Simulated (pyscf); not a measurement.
7 gas-phase steps of one pattern: four-centre exchange on the singlet surface, Cl–H + Ge–S or Cl–H + Se–Si or Cl–H + S–Si or F–H + Ge–S or F–H + Ge–Se or F–H + Se–Si or F–H + S–Si broken and Cl–Ge + H–S or Cl–Si + H–S or Cl–Si + H–Se or F–Ge + H–S or F–Ge + H–Se or F–Si + H–S or F–Si + H–Se formed. Optimised with ωB97X-D3(BJ)/def2-SVP in PySCF. MP2 and CC: frozen core, UHF for open shells. ΔMP2 is the change of the MP2 total energy from the triple- to the quadruple-zeta basis. Electronic energies in eV, from the separated reactants; ΔE‡ and ΔE at CCSD(T)/def2-TZVPP + ΔMP2(QZVPP). Rows were drawn at random from the steps of this pattern with a verified saddle, stable references and no exit in the data more than 5 kcal/mol lower.

| row | step | ΔE | ΔE‡ |
|---|---|---|---|
| 1 | H₃Si–SH + HF → H₂S + F–SiH₃ | -0.75 | 1.19 |
| 2 | H₃Si–SeH + HF → H₂Se + F–SiH₃ | -0.69 | ? |
| 3 | H₃Si–SH + HCl -> H₂S + H₃Si–Cl | -0.39 | 1.23 |
| 4 | H₃Si–SeH + HCl → H₂Se + H₃Si–Cl | -0.33 | 1.33 |
| 5 | HS–GeH₃ + HCl → H₂S + Cl–GeH₃ | -0.27 | 1.25 |
| 6 | HS–GeH₃ + HF -> H₂S + F–GeH₃ | -0.09 | 1.32 |
| 7 | H₃Ge–SeH + HF → H₂Se + F–GeH₃ | +0.05 | 1.37 |

Problem. Fit ΔE‡ = a + b·ΔE to the other rows and predict row 2.

Solution. Over the 6 complete rows the means are -0.30 (ΔE) and 1.28 (ΔE‡); least squares gives b = 0.22 and a = 1.35 eV, with residuals of 0.03 eV (root mean square; largest 0.05, row 4). For row 2: 1.35 + 0.22 × (-0.69) = 1.20 eV. The computed barrier is 1.20 eV, on the line. The scatter is small against the spread of the barriers (1.19 to 1.37 eV), so the line does carry the trend here, though six points are few. Each barrier is that of the saddle found. For most species the CCSD(T) − MP2 part came from the unnamed code, without density fitting, on the same reference; for the saddle of row 6 CCSD(T) was density-fitted. The frozen core leaves the outer d or s,p core shells of the metals and heavy elements correlated in the MP2 and CC values, and def2-TZVPP describes them poorly, which can shift differences by a few kcal/mol. Elements up to Kr have no core potential and no relativistic terms here.
